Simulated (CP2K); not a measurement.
**PM6 run of [HO2]− (SMILES [O-]O)**

What is the vertical ionisation energy of [HO2]− at PM6? 

The results are computed with CP2K 2026.2.

5 further runs of the same task are left out: 3 that didn't finish, 2 set aside as unsound or not needed.

## (1) The structure to begin with

The species is [HO2]− (3 atoms), meant as a singlet with charge -1. As SMILES, `[O-]O`. The coordinates come from a PBE0-D4/def2-TZVPD relaxation.

Bond lengths: O1–O2 1.480 Å, O2–H3 0.961 Å. Angles: O1–O2–H3 100.2°.

## (2) The energy at PM6

The input, molecule.pdb:

```
HETATM    1 O    MOL A   1      -0.358   1.026  -0.081  1.00  0.00           O
HETATM    2 O    MOL A   1      -0.242  -0.446  -0.181  1.00  0.00           O
HETATM    3 H    MOL A   1       0.600  -0.580   0.262  1.00  0.00           H
END
```

The input, molecule.inp:

```
&GLOBAL
 PROJECT_NAME molecule
 RUN_TYPE ENERGY
 PRINT_LEVEL MEDIUM
&END GLOBAL
&FORCE_EVAL
 METHOD Quickstep
 &DFT
  CHARGE -1
  &QS
   METHOD PM6
   EPS_DEFAULT 1.0E-10
   &SE
    &COULOMB
     CUTOFF [angstrom] 50
     RC_RANGE [angstrom] 0
    &END COULOMB
    &EXCHANGE
     CUTOFF [angstrom] 50
     RC_RANGE [angstrom] 0
    &END EXCHANGE
   &END SE
  &END QS
  ! no periodic images
  &POISSON
   PERIODIC NONE
   POISSON_SOLVER ANALYTIC
  &END POISSON
  ! self-consistent field
  &SCF
   SCF_GUESS ATOMIC
   EPS_SCF 1.0E-06
   MAX_SCF 30
   &OT
    MINIMIZER DIIS
    PRECONDITIONER FULL_SINGLE_INVERSE
   &END OT
   &OUTER_SCF
    EPS_SCF 1.0E-06
    MAX_SCF 8
   &END OUTER_SCF
  &END SCF
  &PRINT
   &MOMENTS
    PERIODIC F
    REFERENCE COM
    MAX_MOMENT 1
   &END MOMENTS
   &MO_CUBES
    NLUMO 3
    NHOMO -1
    WRITE_CUBE F
   &END MO_CUBES
   &HIRSHFELD OFF
   &END HIRSHFELD
  &END PRINT
 &END DFT
 ! atoms, cell and kinds
 &SUBSYS
  &CELL
   ABC 13 13.6 12.4
   PERIODIC NONE
  &END CELL
  &TOPOLOGY
   COORD_FILE_NAME molecule.pdb
   COORD_FILE_FORMAT PDB
   CONN_FILE_FORMAT OFF
   &CENTER_COORDINATES
   &END CENTER_COORDINATES
  &END TOPOLOGY
 &END SUBSYS
&END FORCE_EVAL
```

On the command line:

```sh
OMP_NUM_THREADS=1 cp2k.psmp -i molecule.inp -o molecule.out
```

Standard output:

```text
CP2K| version string:                                       CP2K version 2026.2
[...]
 GLOBAL| Method name                                                        CP2K
[...]
 GLOBAL| Run type                                                         ENERGY
[...]
                             - Atoms:                                          3
[...]
                             - Spherical basis functions:                      9
[...]
 Number of electrons:                                                         14
[...]
     1 OT DIIS     0.80E-01    0.0     0.36705125       -20.8604632759 -2.09E+01
[...]
    26 OT DIIS     0.80E-01    0.0     0.00000071       -21.8048146393 -5.40E-11
  *** SCF run converged in    26 steps ***
  Core-core repulsion energy [eV]:                            375.04716682152485
  Core Hamiltonian energy [eV]:                             -1048.77698420694901
  Two-electron integral energy [eV]:                          160.78127263067518
  Electronic energy [eV]:                                    -968.38634789161142
  Total energy [eV]:                                         -593.33918107008651
  Atomic reference energy [eV]:                               592.92619533960340
  Heat of formation [kcal/mol]:                                -9.52367794625695
[...]
 SE_DIPOLE| Moment [Debye]         -1.56126038       2.63903537      -0.55658272
 SE_DIPOLE| Derivative [a.u.]       0.00000000       0.00000000       0.00000000
 *** WARNING in qs_scf_post_se.F:140 :: Printing of MO cube files not ***
 *** implemented for Semi-Empirical method.                           ***
 ENERGY| Total FORCE_EVAL ( QS ) energy [hartree]            -21.804814639264578
[...]
```

It took 1.4 s on 1 thread of Intel Xeon Platinum 8488C (Sapphire Rapids), shared host; peak memory 0.19 GiB.

## (3) Doublet neutral HO2 at the same level

molecule.pdb is that of step 2.

The input, run.inp:

```
&GLOBAL
  PROJECT_NAME run
  RUN_TYPE ENERGY
  PRINT_LEVEL MEDIUM
&END GLOBAL

&FORCE_EVAL
  METHOD QS
  &DFT
    CHARGE 0
    MULTIPLICITY 2
    UNRESTRICTED_KOHN_SHAM T
    &QS
      METHOD PM6
      EPS_DEFAULT 1.0E-10
      &SE
        &COULOMB
          CUTOFF [angstrom] 50
          RC_RANGE [angstrom] 0
        &END COULOMB
        &EXCHANGE
          CUTOFF [angstrom] 50
          RC_RANGE [angstrom] 0
        &END EXCHANGE
      &END SE
    &END QS
    &POISSON
      PERIODIC NONE
      POISSON_SOLVER ANALYTIC
    &END POISSON
    &SCF
      SCF_GUESS ATOMIC
      EPS_SCF 1.0E-06
      MAX_SCF 30
      &OT ON
        MINIMIZER DIIS
        PRECONDITIONER FULL_SINGLE_INVERSE
      &END OT
      &OUTER_SCF
        EPS_SCF 1.0E-06
        MAX_SCF 8
      &END OUTER_SCF
    &END SCF
    &PRINT
      &MOMENTS
        PERIODIC F
        REFERENCE COM
        MAX_MOMENT 1
      &END MOMENTS
      &MO_CUBES
        NLUMO 3
        NHOMO -1
        WRITE_CUBE F
      &END MO_CUBES
      &HIRSHFELD OFF
      &END HIRSHFELD
    &END PRINT
  &END DFT
  &SUBSYS
    &CELL
      ABC [angstrom] 13 13.6 12.4
      PERIODIC NONE
    &END CELL
    &TOPOLOGY
      COORD_FILE_NAME molecule.pdb
      COORD_FILE_FORMAT PDB
      CONN_FILE_FORMAT OFF
      &CENTER_COORDINATES
      &END CENTER_COORDINATES
    &END TOPOLOGY
  &END SUBSYS
&END FORCE_EVAL
```

On the command line:

```sh
OMP_NUM_THREADS=1 cp2k.psmp run.inp > run.out
```

Standard output:

```text
CP2K| version string:                                       CP2K version 2026.2
[...]
 GLOBAL| Method name                                                        CP2K
[...]
 GLOBAL| Run type                                                         ENERGY
[...]
                             - Atoms:                                          3
[...]
                             - Spherical basis functions:                      9
[...]
 Number of electrons:                                                          7
[...]
     1 OT DIIS     0.80E-01    0.0     0.21194686       -20.6477148721 -2.06E+01
[...]
    15 OT DIIS     0.80E-01    0.0     0.00000090       -21.7500116244 -3.23E-10
  *** SCF run converged in    15 steps ***
  Core-core repulsion energy [eV]:                            375.04716682152485
  Core Hamiltonian energy [eV]:                              -981.23353427971779
  Two-electron integral energy [eV]:                           28.67690452163273
  Electronic energy [eV]:                                    -966.89508201890135
  Total energy [eV]:                                         -591.84791519737655
  Atomic reference energy [eV]:                               592.92619533960340
  Heat of formation [kcal/mol]:                                24.86573276611683
[...]
 SE_DIPOLE| Moment [Debye]         -1.39684090       0.85887344      -0.66438774
 SE_DIPOLE| Derivative [a.u.]       0.00000000       0.00000000       0.00000000
 *** WARNING in qs_scf_post_se.F:140 :: Printing of MO cube files not ***
 *** implemented for Semi-Empirical method.                           ***
 ENERGY| Total FORCE_EVAL ( QS ) energy [hartree]            -21.750011624446547
[...]
```

Wall time 2.2 s (1 thread of Intel Xeon Platinum 8488C (Sapphire Rapids), shared host); peak memory 0.18 GiB.

## (4) Summary of results

At PM6:

| quantity | value |
| --- | --- |
| singlet [HO2]−: total energy | -21.80481 Eh |
| singlet [HO2]−: heat of formation | -9.5 kcal/mol |
| doublet neutral HO2: total energy | -21.75001 Eh |
| doublet neutral HO2: dipole moment | 1.77 D |
| doublet neutral HO2: heat of formation | 24.9 kcal/mol |
| vertical detachment energy (to the doublet neutral) | 1.491 eV |

In words: Removing an electron at fixed nuclei costs 1.49 eV (34 kcal/mol).
